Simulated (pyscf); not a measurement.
cyclic C₉H₁₄ (SMILES C=C(C)C1CC=CCC1) → H₂C=CH–C(=CH₂)–CH₃ + 1,3-butadiene (H₂C=CH–CH=CH₂) (cycloreversion; singlet surface; C–C, C–C broken, none formed). PySCF, gas phase, ωB97X-D3(BJ)/def2-SVP geometries. Energies in kcal/mol from the reactant's lowest minimum found, with a cis double bond in the ring. The saddle belongs to the path through the strained trans-cyclohexene form, not to the ordinary retro-Diels–Alder path from the cis ring.

```csv
level,barrier,reaction energy
ωB97X-D3(BJ)/def2-TZVP,?,?
PBE/def2-TZVP,68.5,+33.3
B3LYP-D3(BJ)/def2-TZVP,71.8,+33.4
PBE0-D3(BJ)/def2-TZVP,79.1,+45.4
M06-2X/def2-TZVP,?,+40.6
ωB97M-D3(BJ)/def2-TZVP,81.2,+40.8
```

**Question.** Fill in the missing entries.

**Answer.** 
- ωB97X-D3(BJ)/def2-TZVP, barrier: 85.9
- ωB97X-D3(BJ)/def2-TZVP, reaction energy: +45.7
- M06-2X/def2-TZVP, barrier: 79.7

The functionals in the table span 17.5 kcal/mol in this barrier, from PBE to ωB97X-D3(BJ). On the reactant side the descent ends in the strained trans-cyclohexene form of the ring, 56.7 kcal/mol over the lowest minimum found and 29.3 kcal/mol under the saddle at ωB97X-D3(BJ). H₂C=CH–C(=CH₂)–CH₃ lies 12.0 kcal/mol over its isomer cyclic C₅H₈ (SMILES C1=CCCC1) (electronic energy, ωB97M-D3(BJ)). Only this saddle was located. The ordinary retro-Diels–Alder saddle, from the cis ring to a diene in its s-cis form, lies lower, so these barriers are not those of the easiest cycloreversion.
